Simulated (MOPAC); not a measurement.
# C5H10 (SMILES C/C=C\CC): RM1

Aim: the vertical ionisation energy of C5H10 at RM1, from 2 runs. 

The calculation is run with MOPAC 23.2.5.

5 further runs of the same task are left out: 5 set aside as unsound or not needed.

**1. The molecule**

C5H10: 15 atoms, total charge 0, spin state singlet. As SMILES, `C/C=C\CC`. The shape was relaxed beforehand at RM1. This is one conformer, not always the lowest.

Bond lengths: C1–C2 1.483 Å, C2–C3 1.333 Å, C3–C4 1.489 Å, C4–C5 1.521 Å, C1–H6 1.100 Å, C1–H7 1.101 Å, C1–H8 1.101 Å, C2–H9 1.095 Å, C3–H10 1.095 Å, C4–H11 1.113 Å, C4–H12 1.113 Å, C5–H13 1.099 Å, C5–H14 1.099 Å, C5–H15 1.099 Å. Some angles: C1–C2–C3 123.0°, C2–C3–C4 122.7°, C3–C4–C5 111.8°, C1–C2–H9 116.3°, C3–C2–H9 120.7°, C2–C1–H6 112.6°, C2–C1–H7 112.0°, C2–C1–H8 112.0°, C2–C3–H10 120.4°, C4–C3–H10 116.8°.

**2. The harmonic vibrations at RM1**

The input, c5h10.mop:

```
SINGLET THERMO(200,600,200) FORCE RM1 AUX(PRECISION=9) THREADS=1
2-Pentene, (Z)-

C     -0.954959 +1    -0.069176 +1     1.981061 +1
C      0.307717 +1     0.523830 +1     1.476884 +1
C      0.702356 +1     0.421333 +1     0.208102 +1
C     -0.089939 +1    -0.299644 +1    -0.825934 +1
C      0.595916 +1    -0.271094 +1    -2.183274 +1
H     -1.116869 +1     0.126659 +1     3.051142 +1
H     -1.836947 +1     0.327483 +1     1.454057 +1
H     -0.974566 +1    -1.163379 +1     1.857025 +1
H      0.917185 +1     1.062414 +1     2.209563 +1
H      1.643388 +1     0.875881 +1    -0.118386 +1
H     -1.107935 +1     0.142581 +1    -0.903699 +1
H     -0.264364 +1    -1.351875 +1    -0.509259 +1
H      1.587421 +1    -0.745601 +1    -2.157799 +1
H      0.010921 +1    -0.802440 +1    -2.947702 +1
H      0.742651 +1     0.753701 +1    -2.553602 +1
```

Launch:

```bash
mopac c5h10.mop
```

c5h10.out:

```text
MOPAC v23.2.5
RM1 CALCULATION RESULTS
[...]
           Empirical Formula: C5 H10  =    15 atoms
      MOLECULAR POINT GROUP   :   Cs
[...]
 DIPOLE           X         Y         Z       TOTAL
 POINT-CHG.    -0.177     0.153    -0.000     0.234
 HYBRID        -0.013     0.015    -0.000     0.020
 SUM           -0.190     0.168    -0.001     0.254
          GRADIENT NORM =   0.12224
[...]
          ZERO POINT ENERGY      83.710 KCAL/MOL
[...]
 FREQUENCY            77.10         C  4 -- C  5         +22.4% (821.6%)      0.0%
[...]
 FREQUENCY           151.22         C  1 -- H  6         +22.9% (338.5%)      0.0%
[...]
 FREQUENCY          3042.54         C  3 -- H 10         +55.8% ( 75.7%)    100.0%
[...]
 FREQUENCY          3062.52         C  2 -- H  9         +54.4% ( 74.5%)    100.0%
[...]
 FREQUENCY          3074.41         C  1 -- H  6         +43.9% ( 64.5%)     97.5%
[...]
 FREQUENCY          3082.83         C  5 -- H 14         +36.3% ( 58.6%)     96.3%
[...]
   TEMP. (K)   PARTITION FUNCTION   H.O.F.    ENTHALPY  HEAT CAPACITY ENTROPY
                                   KCAL/MOL   CAL/MOLE    CAL/K/MOL  CAL/K/MOL
 298.00  VIB.     0.2290D+02                  2368.1687    16.9867    14.1688
         ROT.     0.9730D+05                   888.2803     2.9808    25.8049
         INT.     0.2228D+07                  3256.4490    19.9675    39.9738
         TRA.     0.5678D+27                  1480.4672     4.9680    38.6583
         TOT.                       -7.027    4736.9161    24.9355    78.6321
 200.00  VIB.     0.6305D+01                  1027.9482    10.6610     8.7988
         ROT.     0.5350D+05                   596.1613     2.9808    24.6163
[...]
           FORCE CONSTANT IN CARTESIAN COORDINATES (Millidynes/A)
    ATOM   CHEMICAL       X               Y               Z
   NUMBER   SYMBOL  FORCE CONSTANT  FORCE CONSTANT  FORCE CONSTANT
      1       C        8.684494        7.906853        7.439753
      2       C       10.660191       12.617487        2.396591
      3       C       10.555567       12.700565        2.391801
      4       C        8.157099        8.624629        7.446980
      5       C        7.828323        7.945552        7.761991
      6       H        1.368446        4.486535        0.555727
      7       H        1.304479        1.571344        3.478145
      8       H        1.308915        1.559473        3.485580
      9       H        1.682118        4.310080        0.345109
     10       H        5.139986        0.905683        0.348571
[...]
 * JOB ENDED NORMALLY *
[...]
```

It took 0.2 s on 1 thread of Arm Neoverse V1, shared host.

**3. The doublet cation: a single-point energy at RM1**

The input, run.mop:

```
RM1 CHARGE=1 1SCF UHF DOUBLET DISP THREADS=1 AUX(PRECISION=6)
C5H10

C -0.954959 1 -0.069176 1 1.981061 1
C 0.307717 1 0.523830 1 1.476884 1
C 0.702356 1 0.421333 1 0.208102 1
C -0.089939 1 -0.299644 1 -0.825934 1
C 0.595916 1 -0.271094 1 -2.183274 1
H -1.116869 1 0.126659 1 3.051142 1
H -1.836947 1 0.327483 1 1.454057 1
H -0.974566 1 -1.163379 1 1.857025 1
H 0.917185 1 1.062414 1 2.209563 1
H 1.643388 1 0.875881 1 -0.118386 1
H -1.107935 1 0.142581 1 -0.903699 1
H -0.264364 1 -1.351875 1 -0.509259 1
H 1.587421 1 -0.745601 1 -2.157799 1
H 0.010921 1 -0.802440 1 -2.947702 1
H 0.742651 1 0.753701 1 -2.553602 1
```

Launch:

```bash
mopac run.mop
```

run.out, shortened:

```text
MOPAC v23.2.5
RM1 CALCULATION RESULTS
[...]
           Empirical Formula: C5 H10  =    15 atoms
      MOLECULAR POINT GROUP   :   Cs
[...]
     SCF FIELD WAS ACHIEVED
[...]
                              SUM =        199.83362 KCAL/MOL = FINAL HEAT OF FORMATION
          TOTAL ENERGY            =       -759.92391 EV
          ELECTRONIC ENERGY       =      -3083.97024 EV
          CORE-CORE REPULSION     =       2324.04633 EV
          COSMO AREA              =        128.44 SQUARE ANGSTROMS
          COSMO VOLUME            =        115.39 CUBIC ANGSTROMS
          IONIZATION POTENTIAL    =         16.160579 EV
          ALPHA SOMO LUMO (EV)    =        -16.161 -6.058
          BETA  SOMO LUMO (EV)    =        -16.445 -8.502
          NO. OF ALPHA ELECTRONS  =         15
          NO. OF BETA  ELECTRONS  =         14
          MOLECULAR WEIGHT        =         70.1340         POINT GROUP:  Cs
[...]
                             CARTESIAN COORDINATES
   1    C       -0.954959000    -0.069176000     1.981061000
[...]
              NET ATOMIC CHARGES AND DIPOLE CONTRIBUTIONS
  ATOM NO.   TYPE          CHARGE      No. of ELECS.   s-Pop       p-Pop
    1          C          -0.277182        4.2772     1.16159     3.11559
    2          C           0.132965        3.8670     1.22958     2.63745
    3          C           0.114673        3.8853     1.23725     2.64808
    4          C          -0.178965        4.1790     1.17458     3.00439
    5          C          -0.202379        4.2024     1.15755     3.04483
    6          H           0.146666        0.8533     0.85333
    7          H           0.158068        0.8419     0.84193
    8          H           0.159020        0.8410     0.84098
    9          H           0.163805        0.8362     0.83620
   10          H           0.167805        0.8322     0.83220
   11          H           0.157104        0.8429     0.84290
   12          H           0.156460        0.8435     0.84354
[...]
 DIPOLE           X         Y         Z       TOTAL
 POINT-CHG.     0.068     0.633     2.267     2.355
 HYBRID         0.031     0.063     0.172     0.186
 SUM            0.099     0.696     2.439     2.539
[...]
                    (S**2)  =    0.753387
[...]
 * JOB ENDED NORMALLY *
[...]
```

Wall time 0.04 s (1 thread of Arm Neoverse V1, shared host).

**4. Summary of results**

Level: RM1.

| quantity | value |
| --- | --- |
| run 2, RM1: heat of formation | -7.0 kcal/mol |
| run 2, RM1: lowest harmonic wavenumber | 77 cm⁻¹ |
| run 2, RM1: highest harmonic wavenumber | 3083 cm⁻¹ |
| run 2, RM1: zero-point energy | 350.2 kJ/mol |
| doublet cation: total energy | -27.92669 Eh |
| doublet cation: HOMO energy (over α and β) | -16.16 eV |
| doublet cation: LUMO energy (over α and β) | -8.50 eV |
| doublet cation: heat of formation | 199.8 kcal/mol |
| doublet cation: ⟨S²⟩ | 0.753 |
| vertical ionisation energy (to the doublet cation) | 8.970 eV |

**Reading.** Removing an electron at fixed nuclei costs 8.97 eV (866 kJ/mol). All 39 modes (run 2, RM1) are real, so the shape is a minimum at this level.
